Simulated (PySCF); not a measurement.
# HNCO (SMILES N=C=O) at BCCD(T)/STO-6G

What is the energy change on altering one bond length of HNCO at BCCD(T)/STO-6G? 

The results are computed with PySCF 2.14.0.

6 further runs of the same task are left out: 6 set aside as unsound or not needed.

### 1 The system as given

HNCO has 4 atoms, charge 0, and is taken as a singlet. SMILES: `N=C=O`. The shape is that of a PBE0-D4/def2-TZVP optimisation.

Bond lengths: N1–C2 1.208 Å, C2–O3 1.161 Å, N1–H4 1.004 Å. Angles: N1–C2–O3 173.0°, C2–N1–H4 125.4°.

### 2 The energy at BCCD(T)/STO-6G

Contents of calc.py:

```python
from pyscf import gto, scf, cc
from pyscf.cc.bccd import bccd_kernel_

mol = gto.Mole()
mol.atom = '''
N      0.954312    -0.738505    -0.798598
C     -0.873620     0.303868     0.087683
O     -2.762402     1.219251     0.724521
H      2.681521    -0.784614    -0.013606
'''
mol.verbose = 3
mol.unit = 'bohr'
mol.basis = 'sto-6g'
mol.charge = 0
mol.max_memory = 1860
mol.build()

mf = scf.RHF(mol)
mf.conv_tol = 1e-10
mf.kernel()
if not mf.converged:
    mf = mf.newton().run(mf.mo_coeff, mf.mo_occ)

mycc = cc.CCSD(mf, frozen=3).run()
mycc = bccd_kernel_(mycc, diis=True)
e_t = mycc.ccsd_t()
e_final = mycc.e_tot + e_t
print('E = %.10f Eh' % e_final)
```

Launch:

```console
$ OMP_NUM_THREADS=1 python calc.py
```

What it wrote:

```text
converged SCF energy = -167.105030062812
E(CCSD) = -167.3045772095388  E_corr = -0.1995471467267709
BCCD loop starts.

[... 24 lines left out ...]
CCSD converged
[... 23 lines left out ...]
CCSD converged
[... 23 lines left out ...]
CCSD converged
[... 22 lines left out ...]
CCSD converged
[... 3 lines left out ...]
******** <class 'pyscf.cc.ccsd.CCSD'> ********
CC2 = 0
CCSD nocc = 8, nmo = 13
frozen orbitals 3
max_cycle = 50
direct = 0
conv_tol = 1e-07
conv_tol_normt = 1e-05
diis_space = 6
diis_start_cycle = 0
diis_start_energy_diff = 1e+09
Init E_corr(CCSD) = -0.206857925586567
cycle = 1  E_corr(CCSD) = -0.206858014037386  dE = -8.84508184e-08  norm(t1,t2) = 2.25147e-05
cycle = 2  E_corr(CCSD) = -0.20685771199049  dE = 3.02046896e-07  norm(t1,t2) = 6.37749e-06
cycle = 3  E_corr(CCSD) = -0.206857858950057  dE = -1.46959567e-07  norm(t1,t2) = 3.97867e-06
cycle = 4  E_corr(CCSD) = -0.206857869779022  dE = -1.08289651e-08  norm(t1,t2) = 7.98471e-07
CCSD converged
E(CCSD) = -167.3020892161539  E_corr = -0.2068578697790217
BCC iter:    4  E:    -167.302089216154  dE:    6.916e-08  |t1|:    5.345e-07
CCSD(T) correction = -0.0193970995057143
E = -167.3214863157 Eh
```

Run time: 1.1 s. Hardware: 1 thread of Arm Neoverse V2, shared host; peak memory 0.1 GiB.

### 3 The distorted shape

Contents of calc.py:

```python
from pyscf import gto, cc
from pyscf.cc.bccd import bccd_kernel_

mol = gto.Mole()
mol.atom = [
    ('N', (0.704871, -0.487666, -0.489990)),
    ('C', (-0.262429, 0.063934, -0.020990)),
    ('O', (-1.461800, 0.645200, 0.383400)),
    ('H', (1.618871, -0.512066, -0.074590)),
]
mol.verbose = 3
mol.spin = 0
mol.max_memory = 1860
mol.basis = 'sto-6g'
mol.build()

mf = mol.RHF()
mf.conv_tol = 1e-10
mf.kernel()
if not mf.converged:
    mf = mf.newton().run(mf.mo_coeff, mf.mo_occ)

mycc = cc.CCSD(mf, frozen=3).run()
mycc = bccd_kernel_(mycc, diis=True)
e_t = mycc.ccsd_t()
etot = mycc.e_tot + e_t
print('Final energy', etot)
```

Launch:

```console
$ OMP_NUM_THREADS=1 python calc.py
```

What it wrote:

```text
converged SCF energy = -167.050972169868
E(CCSD) = -167.2758818149071  E_corr = -0.2249096450392284
BCCD loop starts.

[... 26 lines left out ...]
CCSD converged
[... 26 lines left out ...]
CCSD converged
[... 25 lines left out ...]
CCSD converged
[... 21 lines left out ...]
CCSD converged
[... 18 lines left out ...]
CCSD converged
[... 3 lines left out ...]
******** <class 'pyscf.cc.ccsd.CCSD'> ********
CC2 = 0
CCSD nocc = 8, nmo = 13
frozen orbitals 3
max_cycle = 50
direct = 0
conv_tol = 1e-07
conv_tol_normt = 1e-05
diis_space = 6
diis_start_cycle = 0
diis_start_energy_diff = 1e+09
Init E_corr(CCSD) = -0.238890627093118
cycle = 1  E_corr(CCSD) = -0.238890575109608  dE = 5.19835097e-08  norm(t1,t2) = 1.20326e-05
cycle = 2  E_corr(CCSD) = -0.238890893293964  dE = -3.18184356e-07  norm(t1,t2) = 3.33317e-06
cycle = 3  E_corr(CCSD) = -0.238890742912708  dE = 1.50381256e-07  norm(t1,t2) = 2.71859e-06
cycle = 4  E_corr(CCSD) = -0.238890747268451  dE = -4.35574252e-09  norm(t1,t2) = 1.89592e-06
CCSD converged
E(CCSD) = -167.2718272414196  E_corr = -0.2388907472684506
BCC iter:    5  E:    -167.271827241420  dE:   -9.732e-08  |t1|:    9.803e-06
CCSD(T) correction = -0.027814603551249
Final energy -167.29964184497086
```

Run time: 1.2 s. Hardware: 1 thread of Arm Neoverse V2, shared host; peak memory 0.12 GiB.

### 4 Results

Level: BCCD(T)/STO-6G, 3 core orbitals frozen.

| quantity | value |
| --- | --- |
| first shape: total energy | -167.32149 Eh |
| first shape: correlation energy (3 core orbitals frozen) | -216.5 mEh |
| first shape: (T) correction | -19.40 mEh |
| distorted shape: total energy | -167.29964 Eh |
| distorted shape: correlation energy (3 core orbitals frozen) | -248.7 mEh |
| distorted shape: (T) correction | -27.81 mEh |
| energy change with the C2–O3 bond stretched from 1.161 to 1.393 Å | 0.594 eV |

**Reading.** With the C2–O3 bond stretched from 1.161 to 1.393 Å the energy rises by 0.59 eV (57.4 kJ/mol). The first shape isn't relaxed at this level, so the change isn't measured from a minimum. The minimal basis adds a large error of its own. The triples (first shape) make up 9.0 % of the correlation energy. The triples (distorted shape) make up 11.2 % of the correlation energy.
